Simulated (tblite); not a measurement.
Compound: spirohexane, C₆H₁₀.
SMILES: `C1CC2(C1)CC2`

Calculated harmonic vibrations of the isolated species, GFN2-xTB (tblite), most abundant isotopes, no scaling. This tight-binding method is rough: wavenumbers can miss measured ones by several per cent, in bad cases by 10 to 20.

Harmonic wavenumbers (cm⁻¹): 62.7, 277.6, 311.1, 354.5, 565.6, 776.3, 800.1, 810.3, 863.7, 918.3, 918.7, 924.6, 1025.8, 1037.3, 1057.8, 1062.5, 1068.6, 1105.6, 1130.0, 1147.6, 1188.1, 1189.5, 1225.8, 1242.5, 1246.3, 1271.3, 1414.2, 1432.6, 1468.2, 1470.3, 1490.1, 1510.8, 2981.2, 2985.2, 2998.9, 3000.1, 3017.2, 3022.9, 3079.1, 3080.4, 3080.6, 3099.3.

A = 7363, B = 2973, C = 2671 MHz; mass 82.078 u (most abundant isotopes); point group C2v, symmetry number 2.

Problem. What is the zero-point energy?

Solution. ½Σν̃ = 31357 cm⁻¹ = 89.65 kcal/mol.

Problem. Give the ideal-gas entropy at 350 K and 1 bar in the rigid-rotor, harmonic-oscillator model (classical rotation).

Solution. Translation 39.95, rotation 25.21, vibration 13.90: S = 79.1 cal/(mol K).

Problem. And Cp and H(350 K) − H(0)?

Solution. Cp = 28.68 cal/(mol K), of which vibrations give 20.73 (their classical limit is 42 R = 83.5); H(350 K) − H(0) = 5.61 kcal/mol without the zero-point energy, 2.83 from vibrations.

Problem. How do the functions run with temperature in this model?

Solution. 
```csv
T (K),S (cal/(mol K)),Cp (cal/(mol K)),H − H(0) (kcal/mol),G − H(0) (kcal/mol),ln q(vib)
50,50.8,9.5,0.43,-2.11,0.18
100,57.9,11.2,0.95,-4.84,0.56
298.15,74.9,23.9,4.25,-18.07,2.35
373.15,81.0,30.8,6.30,-23.91,3.20
500,91.5,41.3,10.90,-34.85,4.86
750,111.3,56.0,23.20,-60.24,8.58
1000,128.8,65.5,38.47,-90.29,12.44
```

q(vib) and H(0) count from the zero-point level.

Problem. What must be added to the electronic energy to get the Gibbs energy at 350 K and 1 bar?

Solution. ZPE + [H(350 K) − H(0)] − T·S = 89.65 + 5.61 − 27.67 = 67.59 kcal/mol.

Hindered rotation and anharmonicity are outside this model.
